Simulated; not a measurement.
Job for the program: R-CCSD(T)/aug-cc-pVDZ on NH3 (SMILES N) with ghost functions, monomers drawn apart or pushed together.

Input:
```yaml
crystal:
  periodic: [false, false, false]
  atoms:
    - {symbol: N, position_ang: [-0.11521468, 0.21342093, 2.45017487]}
    - {symbol: H, position_ang: [-0.97120746, 0.72704029, 2.64154218]}
    - {symbol: H, position_ang: [-0.12615488, -0.65174688, 2.98357530]}
    - {symbol: H, position_ang: [0.67738747, 0.77393513, 2.75143217]}
basis:
  gaussian:
    orbitals: aug-cc-pVDZ
    ghost_atoms:
      - {symbol: F, position_ang: [-1.12754800, -0.83537892, 0.69297262]}
      - {symbol: B, position_ang: [-0.00733229, -0.08964472, 0.96186176]}
      - {symbol: F, position_ang: [0.00315175, 1.14889885, 0.37091927]}
      - {symbol: F, position_ang: [1.17295726, -0.78058983, 0.84861568]}
magnetization: {spin_polarized: false}
correlation: {method: ccsd_t, electrons: outside_noble_gas}
scf: {lower_state_search: off}
```

The head of its log:

```
WARN dft: RAYON_NUM_THREADS=2 ignored (pool sized by the plan → 2); use --threads N
Functional definition: HF
these checks for a lower state are left out or cut short: stability, starts, cluster_reference, orbital_swaps, neighbouring_geometries, increment
integrals: 0.30 GiB planned
966 factors; integrals over basis functions are off by at most 8.5e-4 eV
mean field: 0.24 GiB planned
mean field evaluation 1: about -1527.4644 eV, gradient 3.1e1 eV
mean field evaluation 2: about -1527.4641 eV, gradient 3.1e1 eV
mean field evaluation 4: about -1529.4399 eV, gradient 1.6e0 eV
mean field evaluation 8: about -1529.4513 eV, gradient 6.2e-4 eV
mean field -1529.45133741 eV, -56.2062999503 hartree, gradient 2.6e-6 eV, S^2 0.000000; 0 other end points of the search recorded, 0 dependent functions left out
1 core orbitals not correlated
reference -1529.45133741 eV, -56.2062999503 hartree; 4, 4 occupied and 137, 137 virtual orbitals, 966 factors
```

### Question
Give the final energy of this run.

### Answer
-56.4291 hartree (reference determinant -56.2063, T1 diagnostic 0.010).
